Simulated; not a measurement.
Molecule: C4H3S (charge -1, singlet). SMILES: [c-]1cccs1
Geometry from a B3LYP-D3(BJ)/def2-TZVP optimisation:
```
C
C 1 1.3693
H 2 1.0815 1 127.78
H 1 1.0874 2 123.03 3 0.00
C 1 1.4331 4 124.10 2 -180.00
H 5 1.0892 1 120.64 4 0.00
C 5 1.3916 6 121.56 1 180.00
S 2 1.7424 3 124.37 1 -180.00
```
Charge -1, spin multiplicity 1.

Give the harmonic wavenumbers at B3LYP-D3(BJ)/def2-TZVP (finite differences of forces, unscaled).

475, 582, 590, 634, 672, 771, 774, 832, 832, 1024, 1060, 1196, 1297, 1366, 1495, 3078, 3116, 3184 cm⁻¹. Zero-point energy 32.9 kcal/mol.

From these and the geometry, give the ideal-gas thermochemistry at 298.15 K and 1 atm (rigid rotor, harmonic oscillator).

Point group Cs, rotational symmetry number 1. Rotational constants 8.122, 5.654, 3.333 GHz. S(trans) 39.17, S(rot) 25.15, S(vib) 3.50, S(elec, spin only) 0.00, S 67.8 cal/(mol K). H(298) - H(0) 3.16 kcal/mol; G - E(el) 15.8 kcal/mol.
